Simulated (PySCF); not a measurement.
C3H5ClFO (doublet state).
Bonds: F1–C2, C2–O3, O3–C4, C4–C5, C5–Cl6. Hydrogens: H7, H8 on C2; H9, H10 on C4; H11 on C5.

Structure optimised with GFN2-xTB, isolated species. This method treats the open shell by occupation alone, without spin polarisation.

Give the optimised bond lengths and angles.

```
         bond  length (Å)
        F1–C2       1.380
        C2–O3       1.360
        O3–C4       1.447
        C4–C5       1.474
       C5–Cl6       1.683
 C2–H7, C2–H8       1.100
C4–H9, C4–H10       1.098
       C5–H11       1.075
```

Bonds in one row agree within 0.01 Å and their mean is given. A selection of angles:
```
     angle  degrees
  F1–C2–O3    111.5
  F1–C2–H7    105.4
  F1–C2–H8    106.8
  O3–C2–H7    113.4
  O3–C2–H8    107.9
  H7–C2–H8    111.6
  C2–O3–C4    114.2
  O3–C4–C5    109.6
  O3–C4–H9    108.1
 O3–C4–H10    108.6
  C5–C4–H9    109.8
 C5–C4–H10    111.1
 H9–C4–H10    109.5
 C4–C5–Cl6    119.7
 C4–C5–H11    120.9
Cl6–C5–H11    116.2
```

Dihedral angles: F1–C2–O3–C4 -68° (synclinal); C2–O3–C4–C5 -179° (antiperiplanar); O3–C4–C5–Cl6 91° (anticlinal). The mirror-image conformer, all signs reversed, is as good.

Of the pairs four or more bonds apart, F1···H9 is among the closest relative to their van der Waals radii: 2.55 Å, 96 % of the sum of Bondi's values. C5 (carbon bonded to C, Cl and H) is almost planar (angles 120.9°, 119.7° and 116.2°, sum 356.9°, 0.14 Å off the plane of its three neighbours). The C–O distances run from 1.360 Å (C2–O3, drawn single) to 1.447 Å (O3–C4, drawn single), a spread of 0.087 Å. O3 (oxygen bonded to 2 C) is bent (angle 114.2°).

Point group: C1 (no symmetry element, even within 0.4 Å). No GFN2-xTB frequencies stand behind this structure, so it isn't proved a minimum.

All values are computed, not measured.

Time and hardware: the calculation behind this (11 atoms in its input) took 42 s (wall time) on one thread (processor not recorded).
